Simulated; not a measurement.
Results of PBE-D4 (plane waves, PAW) for antifluorite Na₂Se.

Settings: plane-wave cutoff 520 eV, 8×8×8 k mesh, Fermi–Dirac smearing 0.01 eV, scalar-relativistic PAW data made under PBE.

Response to compression and expansion:

```tsv
V (Å³/atom)	P (GPa)	direct gap at Γ (eV)
24.529	1.78	2.261
25.051	1.12	2.199
25.573	0.53	2.140
26.094	0.00	2.084
26.616	-0.48	2.029
27.138	-0.90	1.977
27.660	-1.29	1.928
```

A straight line through the gaps at Γ against ln V gives a volume deformation potential dE_g(Γ)/d ln V of -2.8 eV: the gap at Γ widens under compression.

Spin–orbit coupling is not included.
